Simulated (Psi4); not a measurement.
**C4H5N (pyrrole): HF/def2-SVP**

What is the vertical ionisation energy of C4H5N (pyrrole) at HF/def2-SVP? 

Program for the calculation: Psi4 1.11.

1 further run of the same task is left out (set aside as unsound or not needed).

### Step 1. Starting point

C4H5N has 10 atoms, charge 0, and is taken as a singlet. SMILES: `c1cc[nH]c1`. Geometry: relaxed at PBE0-D4/def2-TZVP.

Bond lengths: C1–C2 1.417 Å, C2–C3 1.371 Å, C3–N4 1.363 Å, C1–C5 1.371 Å, N4–C5 1.363 Å, C1–H6 1.079 Å, C2–H7 1.079 Å, C3–H8 1.078 Å, N4–H9 1.003 Å, C5–H10 1.078 Å. Some angles: C1–C2–C3 107.3°, C2–C1–C5 107.3°, C2–C3–N4 107.7°, C3–N4–C5 110.0°, C1–C5–N4 107.7°, C1–C2–H7 126.9°, C3–C2–H7 125.7°, C2–C1–H6 126.9°, C5–C1–H6 125.7°, C2–C3–H8 131.0°.

### Step 2. A single-point energy at HF/def2-SVP

Input file c4h5n.xyz:

```xyz
10
C4H5N
C      0.384600     0.594100    -0.956400
C      0.750200    -0.724400    -0.589800
C      0.090300    -1.022300     0.574600
N     -0.655400     0.066100     0.918400
C     -0.486100     1.056300    -0.003400
H      0.721300     1.143400    -1.821400
H      1.421500    -1.381800    -1.119400
H      0.092400    -1.914300     1.179700
H     -1.241900     0.129000     1.729700
H     -0.993800     2.002600     0.090700
```

Input file job.py:

```python
import psi4

psi4.set_memory(1600000000)
psi4.set_num_threads(1)
psi4.set_output_file('run.log', False)

with open('c4h5n.xyz') as f:
    atoms = ''.join(f.readlines()[2:])
molecule = psi4.geometry('0 1\n' + atoms + 'symmetry c1\nno_reorient\nno_com')

psi4.set_options(dict(basis='def2-SVP', puream=True, e_convergence=1e-09, d_convergence=1e-08, scf_type='pk'))

result, w = psi4.energy("scf", return_wfn=True)
psi4.oeprop(w, "MULLIKEN_CHARGES", "WIBERG_LOWDIN_INDICES", "MAYER_INDICES", title="SCF")
print(f'scf energy: {result:.10f} Eh')
for k, v in sorted(psi4.core.scalar_variables().items()):
    print(f'{k:45s} {v:18.10f}')
```

On the command line:

```sh
$ python job.py
```

run.log, shortened:

```text
[...]
  Running in c1 symmetry.
[...]
  Nuclear repulsion =  161.734864063550646
[...]
  Multiplicity = 1
[...]
  Nalpha       = 18
  Nbeta        = 18
[...]
    Number of basis functions: 95
[...]
   @RHF iter   1:  -208.55203825548773   -7.45146e-02   4.32217e-03 DIIS/ADIIS
[...]
   @RHF iter  12:  -208.66017456982530   -2.50111e-12   2.57536e-09 DIIS
[...]
    Orbital Energies [Eh]
    ---------------------
    Doubly Occupied:
       1A    -15.603575     2A    -11.250417     3A    -11.250374
       4A    -11.206400     5A    -11.205433     6A     -1.283056
       7A     -1.031030     8A     -0.966801     9A     -0.786953
      10A     -0.762348    11A     -0.733017    12A     -0.593057
      13A     -0.583076    14A     -0.569913    15A     -0.545796
      16A     -0.527730    17A     -0.345960    18A     -0.297355
[...]
  @RHF Final Energy:  -208.66017456982530
   => Energetics <=
    Nuclear Repulsion Energy =            161.7348640635506456
    One-Electron Energy =                -601.7054929172998072
    Two-Electron Energy =                 231.3104542839238889
    Total Energy =                       -208.6601745698253012
[...]
 Multipole Moments:
 ------------------------------------------------------------------------------------
     Multipole            Electronic (a.u.)      Nuclear  (a.u.)        Total (a.u.)
 ------------------------------------------------------------------------------------
 L = 1.  Multiply by 2.5417464519 to convert [e a0] to [Debye]
 Dipole X            :         -0.1728003           -0.2915847           -0.4643850
 Dipole Y            :          0.3071899           -0.2573807            0.0498092
 Dipole Z            :         -0.5635498            1.2058342            0.6422845
 Magnitude           :                                                    0.7941434
[...]
  Mulliken Charges: (a.u.)
   Center  Symbol    Alpha    Beta     Spin     Total
       1     C     3.05543  3.05543  0.00000 -0.11086
       2     C     3.05542  3.05542  0.00000 -0.11085
       3     C     2.94936  2.94936  0.00000  0.10128
       4     N     3.64663  3.64663  0.00000 -0.29327
       5     C     2.94939  2.94939  0.00000  0.10121
       6     H     0.48286  0.48286  0.00000  0.03428
       7     H     0.48286  0.48286  0.00000  0.03427
       8     H     0.47816  0.47816  0.00000  0.04368
       9     H     0.42174  0.42174  0.00000  0.15651
      10     H     0.47813  0.47813  0.00000  0.04374
[...]
```

The script printed:

```text
scf energy: -208.6601745698 Eh
CURRENT ENERGY                                   -208.6601745698
CURRENT REFERENCE ENERGY                         -208.6601745698
DD SOLVATION ENERGY                                 0.0000000000
HF KINETIC ENERGY                                 207.6671568354
HF POTENTIAL ENERGY                              -416.3273314052
HF TOTAL ENERGY                                  -208.6601745698
HF VIRIAL RATIO                                     2.0047817756
NUCLEAR REPULSION ENERGY                          161.7348640636
ONE-ELECTRON ENERGY                              -601.7054929173
PCM POLARIZATION ENERGY                             0.0000000000
PE ENERGY                                           0.0000000000
SCF ITERATION ENERGY                             -208.6601745698
SCF ITERATIONS                                     12.0000000000
SCF TOTAL ENERGY                                 -208.6601745698
TWO-ELECTRON ENERGY                               231.3104542839
```

Run time: 3 s. Hardware: 1 thread of Intel Xeon Platinum 8488C (Sapphire Rapids), shared host; peak memory 0.34 GiB.

### Step 3. The doublet cation: energy and gradient at UHF/def2-SVP

c4h5n.xyz is that of step 2.

Input file run_ase.py:

```python
import numpy as np
from ase.calculators.psi4 import Psi4
from ase.io import read

a = read('c4h5n.xyz')
calc = Psi4(atoms=a, method='hf', basis='def2-SVP', memory='1600MB', num_threads=1, charge=1, multiplicity=2, label='calc', reference='uhf')
calc.psi4.set_options({'puream': True, 'e_convergence': 1e-09, 'd_convergence': 1e-08, 'scf_type': 'pk', 'maxiter': 200})
a.calc = calc

forces = a.get_forces()
print(f'energy: {a.get_potential_energy():.6f} eV')
print('forces / eV A^-1')
print(np.round(forces, 5))
```

On the command line:

```sh
$ python run_ase.py
```

calc.dat, shortened:

```text
[...]
  Running in c1 symmetry.
[...]
  Nuclear repulsion =  161.734864063550646
[...]
  Multiplicity = 2
[...]
  Nalpha       = 18
  Nbeta        = 17
[...]
    Number of basis functions: 95
[...]
   @UHF iter   1:  -208.32187377665565    1.55650e-01   3.41288e-03 ADIIS/DIIS
[...]
   @UHF iter  20:  -208.40481647812661   -1.62089e-10   6.75803e-09 DIIS
[...]
   @S^2 Observed:                7.991319062E-01
[...]
  @UHF Final Energy:  -208.40481647812661
   => Energetics <=
    Nuclear Repulsion Energy =            161.7348640635506456
    One-Electron Energy =                -592.4609075394494084
    Two-Electron Energy =                 222.3212269977721860
    Total Energy =                       -208.4048164781266053
  UHF NO Occupations:
  HONO-2 :   16  A 1.9989508
  HONO-1 :   17  A 1.9783599
[...]
 Multipole Moments:
 ------------------------------------------------------------------------------------
     Multipole            Electronic (a.u.)      Nuclear  (a.u.)        Total (a.u.)
 ------------------------------------------------------------------------------------
 L = 1.  Multiply by 2.5417464519 to convert [e a0] to [Debye]
 Dipole X            :         -0.4085229            0.0231038           -0.3854191
 Dipole Y            :          0.0434181           -0.0024162            0.0410019
 Dipole Z            :          0.5656607           -0.0323338            0.5333269
 Magnitude           :                                                    0.6592925
[...]
  -Total Gradient:
     Atom            X                  Y                   Z
    ------   -----------------  -----------------  -----------------
       1       -0.043066139001     0.053239199437     0.026420790798
       2       -0.015280806848    -0.047015231993     0.054313189443
       3        0.030590117998    -0.011815489892    -0.036464860497
       4        0.002688524104    -0.000240947672    -0.003768820894
       5        0.025743744254     0.005667522901    -0.041352378238
       6       -0.000466078703     0.000515097952     0.000329080780
       7       -0.000207958865    -0.000422686559     0.000584017370
       8       -0.000720159858     0.001945872038    -0.000286389580
       9        0.000420975161    -0.000051939413    -0.000580694686
      10        0.000297781759    -0.001821396798     0.000806065504
[...]
```

The script printed:

```text
energy: -5670.983911 eV
forces / eV A^-1
[[ 2.21455e+00 -2.73767e+00 -1.35861e+00]
 [ 7.85770e-01  2.41762e+00 -2.79290e+00]
 [-1.57301e+00  6.07580e-01  1.87510e+00]
 [-1.38250e-01  1.23900e-02  1.93800e-01]
 [-1.32380e+00 -2.91440e-01  2.12642e+00]
 [ 2.39700e-02 -2.64900e-02 -1.69200e-02]
 [ 1.06900e-02  2.17400e-02 -3.00300e-02]
 [ 3.70300e-02 -1.00060e-01  1.47300e-02]
 [-2.16500e-02  2.67000e-03  2.98600e-02]
 [-1.53100e-02  9.36600e-02 -4.14500e-02]]
```

Run time: 7.5 s. Hardware: 1 thread of Intel Xeon Platinum 8488C (Sapphire Rapids), shared host; peak memory 0.35 GiB.

### Step 4. Results

At HF/def2-SVP:

```
                                          quantity          value
                       singlet C4H5N: total energy  -208.66017 Eh
                      singlet C4H5N: dipole moment         2.02 D
                        singlet C4H5N: HOMO energy       -8.09 eV
                        singlet C4H5N: LUMO energy        4.79 eV
                      singlet C4H5N: HOMO–LUMO gap       12.88 eV
                      doublet cation: total energy  -208.40482 Eh
doublet cation: HOMO energy (highest over α and β)      -15.88 eV
 doublet cation: LUMO energy (lowest over α and β)       -5.92 eV
                              doublet cation: ⟨S²⟩          0.799
          doublet cation: largest force on an atom     3.777 eV/Å
vertical ionisation energy (to the doublet cation)       6.949 eV
```

**Reading.** Removing an electron at fixed nuclei costs 6.95 eV (160 kcal/mol). −ε(HOMO) before ionisation, 8.09 eV, is 1.14 eV above this ionisation energy.
